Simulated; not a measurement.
Cost and result up the ladder for C5H12N, a doped cluster cut from the lattice of diamond (N on a surface site) (18 atoms). Total charge 0; doublet. Geometry: r2SCAN-D4/def2-SVP.

```csv
atom,x (Å),y (Å),z (Å)
C1,0.003,1.392,0.267
C2,-0.852,-1.021,0.777
C3,1.997,-0.020,-0.491
C4,0.977,0.996,-0.870
N5,-0.621,-1.741,-0.472
C6,-1.178,0.451,0.516
H7,-0.407,2.394,0.046
H8,0.582,1.506,1.203
H9,-1.667,-1.459,1.395
H10,0.067,-1.089,1.389
H11,1.854,-1.073,-0.739
H12,2.840,0.264,0.148
H13,0.388,0.636,-1.732
H14,1.491,1.921,-1.194
H15,-1.493,-1.792,-1.001
H16,-0.357,-2.707,-0.278
H17,-1.875,0.500,-0.343
H18,-1.746,0.842,1.379
```

The program on 4 threads of Intel Xeon 6975P-C on a shared host. Times are rough, summed over both states, and most runs start from the orbitals of an earlier one. PBE0-D4/def2-TZVP serves as the yardstick here, not as an exact answer. Differences are given only for rows in sets of like size (and for xTB, whose basis is part of the method), since another set adds its own error. The other state is a singlet, and no other spin of it was run.

Correlated methods freeze 6 core orbitals. The rows differ in basis, and correlated rows in double-zeta sets carry the largest basis error.

Correlated methods converge slowly with the basis, most of all in double-zeta sets.

```csv
level,functions,wall time,vertical IE (eV),difference from PBE0-D4/def2-TZVP (eV)
PBE-D4/def2-TZVP,258,4.7 s,7.48,-0.29
BLYP-D4/def2-TZVP,258,5.4 s,7.36,-0.41
PBE0-D4/def2-TZVP,258,7 s,7.77,0.00
CCSD(T)/def2-SVP,144,48 s,7.60,–
```
